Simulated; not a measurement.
The input, for the program:

```yaml
crystal:
  periodic: [false, false, false]
  atoms:
    - {symbol: Ge, position_ang: [0.000000, 0.000000, 0.000000]}
    - {symbol: B, position_ang: [0.000000, 0.000000, 4.470000]}
basis:
  gaussian: {orbitals: "6-31G*"}
magnetization: {spin_polarized: true, initial_magnetization: 1}
hamiltonian: {xc: {name: B3LYP}, pseudopotentials: {relativity: scalar}}
correlation: {method: ccsd_t, electrons: valence}
```

```sh
$ dft run in.yaml --threads 1 --pin off --events-out ev --progress --plain --max-ram 2393MiB
```

Question: Roughly how long does this take on 1 thread of Arm Neoverse V2, shared host, and how much host memory?

Answer: 12 s wall and 0.19 GiB.

```
448 factors; integrals over basis functions are off by at most 6.0e-4 eV
mean field evaluation 1: about -57648.6917 eV, gradient 1.2e1 eV
mean field evaluation 2: about -57648.6923 eV, gradient 1.2e1 eV
mean field evaluation 4: about -57622.5020 eV, gradient 3.4e1 eV
mean field evaluation 8: about -57653.8268 eV, gradient 7.7e-1 eV
mean field evaluation 16: about -57653.8437 eV, gradient 2.2e-1 eV
mean field evaluation 32: about -57653.8793 eV, gradient 3.0e-6 eV
mean field evaluation 64: about -57653.6444 eV, gradient 6.8e-4 eV
mean field evaluation 96: about -57653.8497 eV, gradient 1.4e0 eV
mean field evaluation 128: about -57653.8786 eV, gradient 6.8e-2 eV
mean field -57653.87930092 eV, -2118.7409851058 hartree, gradient 2.6e-6 eV, S^2 1.753352; 13 other end points of the search recorded, 0 dependent functions left out
10 core orbitals not correlated: weight in the atoms' cores, before any rotation towards them, 1.000 or more for the frozen orbitals, at most 0.000 for the correlated occupied ones
reference -57605.32631802 eV, -2116.9566958947 hartree; 9, 8 occupied and 31, 32 virtual orbitals, 448 factors
second order -7.11121866 eV of doubles, -0.32093252 eV of singles
cycle   1  -7.17829169 eV  change    2.4e-1 eV  update   8.8e-2
cycle   2  -7.61244658 eV  change   -4.3e-1 eV  update   3.8e-2
cycle   3  -7.69467927 eV  change   -8.2e-2 eV  update   1.8e-2
cycle   4  -7.69653110 eV  change   -1.9e-3 eV  update   4.1e-3
cycle   5  -7.70023560 eV  change   -3.7e-3 eV  update   1.3e-3
cycle   6  -7.70060584 eV  change   -3.7e-4 eV  update   7.6e-4
cycle   7  -7.69985395 eV  change    7.5e-4 eV  update   5.0e-4
cycle   8  -7.70017078 eV  change   -3.2e-4 eV  update   3.6e-4
cycle   9  -7.70032777 eV  change   -1.6e-4 eV  update   2.4e-4
cycle  10  -7.70011118 eV  change    2.2e-4 eV  update   1.3e-4
cycle  11  -7.70018968 eV  change   -7.8e-5 eV  update   6.5e-5
cycle  12  -7.70015783 eV  change    3.2e-5 eV  update   4.8e-5
cycle  13  -7.70017637 eV  change   -1.9e-5 eV  update   3.8e-5
cycle  14  -7.70020017 eV  change   -2.4e-5 eV  update   3.0e-5
cycle  15  -7.70016792 eV  change    3.2e-5 eV  update   2.1e-5
cycle  16  -7.70016486 eV  change    3.1e-6 eV  update   1.1e-5
perturbative correction -0.14279929 eV, -0.0052477772 hartree
WARN: the results are in doubt because among natural orbitals the method converges to other amplitudes
Total energy: -57613.16928217 eV, -2117.2449195110 hartree
Relativity: scalar
In doubt: among natural orbitals the method converges to other amplitudes
```
